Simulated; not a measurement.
Isomers of C2H3NO, relaxed with PBE0-D4/def2-TZVP; electronic energies, one conformer each and not always the lowest. Functionals use def2-TZVPP; CBS adds triple-zeta CCSD(T) − MP2 to the MP2 limit of def2-TZVPP and def2-QZVPP.

**Question.** Order them by energy at frozen-core CCSD(T)/CBS, lowest first. (An estimate is asked.)
A. `N=C1CO1`
B. `C1=NCO1`
C. `COC#N`
D. `OC1=NC1`
E. `OC1=CN1`
F. `C=NC=O`
G. `C=CN=O`
H. `NC=C=O`

**Answer.** F (0.0 kcal/mol), C (6.6 kcal/mol), H (8.4 kcal/mol), B (16.0 kcal/mol), A (20.7 kcal/mol), D (23.6 kcal/mol), G (46.4 kcal/mol), E (61.7 kcal/mol).

**Question.** How do B3LYP-D4, ωB97M-V, PBE-D4, PBE0-D4 place them (kcal/mol, against `C=NC=O`)? (Best estimate.)

**Answer.** The calculation gave: 
```csv
isomer,B3LYP-D4,ωB97M-V,PBE-D4,PBE0-D4
`C1=NCO1`,20.4,15.8,16.0,14.5
`C=CN=O`,46.9,47.5,44.5,46.6
`COC#N`,8.4,7.3,9.9,8.5
`N=C1CO1`,22.0,19.5,17.1,17.1
`OC1=CN1`,64.9,61.6,59.3,59.6
`OC1=NC1`,26.4,22.9,21.9,20.9
`NC=C=O`,7.5,6.8,5.7,5.8
```

B3LYP here is the variant with VWN-RPA as its local correlation; programs differ in this.

Wall times of runs on species here (7 atoms): PBE-D4/def2-TZVPP single point (8 runs), 0.85 to 2.7 s each; PBE0-D4/def2-TZVP vibrational analysis (8 runs), 28 s to 1.8 min each. They ran on 2 to 4 threads of various Arm Neoverse and Intel Xeon processors. The hosts were shared, so the times are rough. The program was a development build.
